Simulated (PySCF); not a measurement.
**Highest orbital energy against ionisation energy along the noble gases**

Calculated with PySCF 2.14, no spin-orbit coupling. Each cell gives −ε(HOMO) / ΔSCF in eV; NIST values include spin-orbit coupling, (s) semi-empirical, (t) theoretical.

```csv
species,UHF,LDA,PBE,PBE0,r2SCAN,NIST (lowest levels)
"Ne (aug-cc-pwCVTZ, non-relativistic)",23.162 / 19.688,13.575 / 22.213,13.359 / 21.679,16.012 / 21.471,14.007 / 21.511,21.565
"Ar (aug-cc-pwCVTZ, non-relativistic)",16.092 / 14.556,10.413 / 15.996,10.292 / 15.712,11.987 / 15.721,10.739 / 15.766,15.760
"Kr (aug-cc-pwCVTZ-PP with ECP10MDF, ECP)",14.244 / 13.043,9.369 / 14.288,9.231 / 13.994,10.724 / 14.045,9.647 / 14.127,14.000
"Xe (aug-cc-pwCVTZ-PP with ECP28MDF, ECP)",12.417 / 11.444,8.375 / 12.605,8.229 / 12.319,9.516 / 12.380,8.585 / 12.415,12.130
"Rn (aug-cc-pwCVTZ-PP with ECP60MDF, ECP)",11.632 / 10.740,7.915 / 11.912,7.742 / 11.604,8.944 / 11.657,8.077 / 11.659,10.748
```

Question: How far is −ε(HOMO) from ΔSCF on average for each method, and why?

Answer: UHF 1.62 eV; LDA -5.47 eV; PBE -5.29 eV; PBE0 -3.62 eV; r2SCAN -4.88 eV. Hartree-Fock orbital energies lack relaxation and so exceed the ΔSCF value; semilocal functionals have convex E(N) from self-interaction, so their HOMO lies far too high; exact exchange moves hybrids part of the way back.
